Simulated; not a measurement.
# One shape, several levels: triplet HNO2

Wanted: a comparison of 6 runs (U-wB97M-V/STO-3G, U-wB97X/STO-3G, UB2PLYP/STO-3G, UB3LYP/STO-3G, UBLYP/STO-3G, UHSE06/STO-3G) of triplet HNO2. 

Program for the calculation: unnamed code.

54 further runs of the same task are left out: 1 that didn't finish, 53 set aside as unsound or not needed.

## (1) The molecule

HNO2 has 4 atoms, charge 0, and is taken as a triplet. SMILES of the parent species: `O=NO`. The shape is that of a GFN2-xTB optimisation. That shape belongs to the parent species and isn't relaxed for this state.

Bond lengths: O1–N2 1.181 Å, N2–O3 1.392 Å, O3–H4 0.968 Å. Angles: O1–N2–O3 113.7°, N2–O3–H4 106.9°.

## (2) A single-point energy at U-wB97M-V/STO-3G (run 1)

File run.yaml:

```yaml
crystal:
  periodic: [false, false, false]
  atoms:
    - {symbol: O, position_ang: [0.424700, 0.045690, 1.471310]}
    - {symbol: "N", position_ang: [0.319310, -0.411420, 0.387280]}
    - {symbol: O, position_ang: [-0.357270, 0.415910, -0.505360]}
    - {symbol: H, position_ang: [-0.386730, -0.050180, -1.353230]}
basis:
  gaussian: {orbitals: STO-3G}
magnetization: {spin_polarized: true, initial_magnetization: 2}
hamiltonian: {xc: {name: wB97M-V}}
accuracy: high
```

Started as:

```sh
$ dft run run.yaml --threads 1 --pin off --max-ram 2610MiB --events-out events.jsonl --progress --plain --runs-dir runs
```

Standard output:

```text
Warning: RAYON_NUM_THREADS=1 ignored (pool sized by the plan → 1); use --threads N
Functional definition: wB97M-V
  name "wB97M-V"
  parameter omega = 0.3/bohr
  parameter cx = 0.15
  parameter cx01 = 1.007
  parameter cx10 = 0.259
  parameter css00 = 0.443
  parameter css04 = -1.437
  parameter css10 = -4.535
  parameter css20 = -3.390
  parameter css43 = 4.278
  parameter cos00 = 1.000
  parameter cos10 = 1.358
  parameter cos20 = 2.924
  parameter cos21 = -8.812
  parameter cos60 = -1.390
  parameter cos61 = 9.142
  parameter b = 6.0
  parameter c = 0.01
  gx(w, u) = 1 - cx + cx01*u + cx10*w
  gss(w, u) = css00 + css04*u^4 + css10*w + css20*w^2 + css43*w^4*u^3
  gos(w, u) = cos00 + cos10*w + (cos20 + cos21*u)*w^2 + (cos60 + cos61*u)*w^6
  exchange = spin_sum(e_x_unif_sr(omega)*gx(b97_w, b97_u_x)) + cx*exact_x_sr(omega) + exact_x_lr(omega)
  correlation = spin_sum(e_c_pw_mod_same_spin*gss(b97_w, b97_u_same))
      + integral(e_c_pw_mod_opposite_spin*gos(b97_w_opposite, b97_u_opposite)) + vv10(b, c)
275 factors; integrals over basis functions are off by at most 3.2e-8 eV
122 factors; integrals over basis functions are off by at most 8.6e-10 eV
mean field evaluation 1: about -5518.1108 eV, gradient 1.1e1 eV
mean field evaluation 2: about -5518.4672 eV, gradient 9.2e0 eV
mean field evaluation 4: about -5518.8874 eV, gradient 4.3e-1 eV
mean field evaluation 8: about -5518.8900 eV, gradient 8.6e-3 eV
mean field evaluation 16: about -5518.8900 eV, gradient 1.3e-5 eV
mean field -5518.88999382 eV, -202.8154664348 hartree, gradient 9.1e-8 eV, S^2 2.003586; 0 other end points of the search recorded, 0 dependent functions left out
reference -5518.88999523 eV, -202.8154664867 hartree; 13, 11 occupied and 3, 5 virtual orbitals, 275 factors
Total energy: -5518.88999523 eV, -202.8154664867 hartree
```

Run time: 8.4 s. Hardware: 1 thread of Intel Xeon Platinum 8559C (Emerald Rapids), shared host; peak memory 0.42 GiB.

## (3) A single-point energy at U-wB97X/STO-3G (run 2)

File input.yaml:

```yaml
crystal:
  periodic: [false, false, false]
  atoms:
    - symbol: O
      position_ang: [0.424700, 0.045690, 1.471310]
    - symbol: "N"
      position_ang: [0.319310, -0.411420, 0.387280]
    - symbol: O
      position_ang: [-0.357270, 0.415910, -0.505360]
    - symbol: H
      position_ang: [-0.386730, -0.050180, -1.353230]
basis:
  gaussian:
    orbitals: STO-3G
total_charge: 0
magnetization:
  spin_polarized: true
  initial_magnetization: 2
hamiltonian:
  xc: {name: wB97X}
accuracy: high
```

Started as:

```sh
$ dft run input.yaml --threads 1 --pin off --max-ram 2610MiB --events-out events.jsonl --progress --plain --runs-dir runs
```

Standard output, cut to the lines that bear on the results:

```text
Warning: RAYON_NUM_THREADS=1 ignored (pool sized by the plan → 1); use --threads N
Functional definition: wB97X
  name "wB97X"
[...]
      + exact_x_lr(omega)
[...]
      + integral(e_c_pw_opposite_spin*poly(b97_u_opposite, 1, cos1, cos2, cos3, cos4))
275 factors; integrals over basis functions are off by at most 3.2e-8 eV
122 factors; integrals over basis functions are off by at most 8.6e-10 eV
[...]
mean field -5518.16585869 eV, -202.7888549596 hartree, gradient 1.6e-8 eV, S^2 2.004555; 0 other end points of the search recorded, 0 dependent functions left out
reference -5518.16585774 eV, -202.7888549250 hartree; 13, 11 occupied and 3, 5 virtual orbitals, 275 factors
Total energy: -5518.16585774 eV, -202.7888549250 hartree
```

Run time: 4.2 s. Hardware: 1 thread of Intel Xeon Platinum 8559C (Emerald Rapids), shared host; peak memory 0.34 GiB.

Run 3 isn't shown in full; the table further down has it.

## (4) A single-point energy at UB3LYP/STO-3G (run 4)

File in.yaml:

```yaml
crystal:
  periodic: [false, false, false]
  atoms:
    - symbol: O
      position_ang: [0.424700, 0.045690, 1.471310]
    - symbol: "N"
      position_ang: [0.319310, -0.411420, 0.387280]
    - symbol: O
      position_ang: [-0.357270, 0.415910, -0.505360]
    - symbol: H
      position_ang: [-0.386730, -0.050180, -1.353230]
basis:
  gaussian: {orbitals: STO-3G}
magnetization: {spin_polarized: true, initial_magnetization: 2}
hamiltonian: {xc: {name: B3LYP}}
accuracy: high
```

Started as:

```sh
$ dft run in.yaml --threads 1 --pin off --max-ram 2610MiB --events-out events.jsonl --progress --plain --runs-dir runs
```

Standard output:

```text
Warning: RAYON_NUM_THREADS=1 ignored (pool sized by the plan → 1); use --threads N
Functional definition: B3LYP
  name "B3LYP"
  parameter a0 = 0.2
  parameter ax = 0.72
  parameter ac = 0.81
  exchange = (1 - a0 - ax)*slater_x + ax*b88_x + a0*exact_x
  correlation = (1 - ac)*vwn_rpa_c + ac*lyp_c
275 factors; integrals over basis functions are off by at most 3.2e-8 eV
mean field evaluation 1: about -5518.0128 eV, gradient 7.0e0 eV
mean field evaluation 2: about -5517.9751 eV, gradient 8.7e0 eV
mean field evaluation 4: about -5518.3845 eV, gradient 5.4e-1 eV
mean field evaluation 8: about -5518.3988 eV, gradient 4.6e-3 eV
mean field evaluation 16: about -5518.3988 eV, gradient 3.3e-7 eV
mean field -5518.39880565 eV, -202.7974156026 hartree, gradient 4.9e-9 eV, S^2 2.003629; 0 other end points of the search recorded, 0 dependent functions left out
reference -5518.39882534 eV, -202.7974163262 hartree; 13, 11 occupied and 3, 5 virtual orbitals, 275 factors
Total energy: -5518.39882534 eV, -202.7974163262 hartree
```

Run time: 0.84 s. Hardware: 1 thread of Intel Xeon Platinum 8559C (Emerald Rapids), shared host; peak memory 0.13 GiB.

Run 5 isn't shown in full; the table further down has it.

## (5) A single-point energy at UHSE06/STO-3G (run 6)

File run.yaml:

```yaml
basis:
  gaussian:
    orbitals: STO-3G
crystal:
  periodic: [false, false, false]
  atoms:
    - {symbol: O, position_ang: [0.424700, 0.045690, 1.471310]}
    - {symbol: "N", position_ang: [0.319310, -0.411420, 0.387280]}
    - {symbol: O, position_ang: [-0.357270, 0.415910, -0.505360]}
    - {symbol: H, position_ang: [-0.386730, -0.050180, -1.353230]}
magnetization:
  spin_polarized: true
  initial_magnetization: 2
hamiltonian:
  xc: hse06
accuracy: high
```

Started as:

```sh
$ dft run run.yaml --threads 1 --pin off --max-ram 2610MiB --events-out events.jsonl --progress --plain --runs-dir runs
```

Standard output:

```text
Warning: RAYON_NUM_THREADS=1 ignored (pool sized by the plan → 1); use --threads N
Functional definition: HSE06
  name "HSE06"
  parameter a = 0.25
  parameter omega = 0.11/bohr
  exchange = pbe_x - a*pbe_x_sr(omega) + a*exact_x_sr(omega)
  correlation = pbe_c
275 factors; integrals over basis functions are off by at most 3.2e-8 eV
44 factors; integrals over basis functions are off by at most 3.6e-10 eV
mean field evaluation 1: about -5513.2335 eV, gradient 6.7e0 eV
mean field evaluation 2: about -5513.2111 eV, gradient 8.3e0 eV
mean field evaluation 4: about -5513.5847 eV, gradient 4.8e-1 eV
mean field evaluation 8: about -5513.6115 eV, gradient 4.5e-3 eV
mean field evaluation 16: about -5513.6115 eV, gradient 2.9e-7 eV
mean field -5513.61149455 eV, -202.6214851647 hartree, gradient 5.0e-8 eV, S^2 2.004400; 0 other end points of the search recorded, 0 dependent functions left out
reference -5513.61149576 eV, -202.6214852091 hartree; 13, 11 occupied and 3, 5 virtual orbitals, 275 factors
Total energy: -5513.61149576 eV, -202.6214852091 hartree
```

Run time: 1 s. Hardware: 1 thread of Intel Xeon Platinum 8559C (Emerald Rapids), shared host; peak memory 0.13 GiB.

## (6) All runs side by side

```tsv
run	level	frozen core orbitals	energy (Eh)	⟨S²⟩	wall time
1	U-wB97M-V/STO-3G	–	-202.815466	2.004	8.4 s
2	U-wB97X/STO-3G	–	-202.788855	2.005	4.2 s
3	UB2PLYP/STO-3G	3	-202.540421	2.010	0.84 s
4	UB3LYP/STO-3G	–	-202.797416	2.004	0.84 s
5	UBLYP/STO-3G	–	-202.743662	2.001	0.7 s
6	UHSE06/STO-3G	–	-202.621485	2.004	1 s
```

## (7) Summary of results

| quantity | value |
| --- | --- |
| run 6: total energy | -202.62149 Eh |
| run 6: ⟨S²⟩ | 2.004 |

What this shows: Totals of different functionals can't be ranked against each other. In runs 1, 2, 3, 4, 5, 6 the basis is minimal, so the values are rough. All runs together took 16 s, the longest 8.4 s.
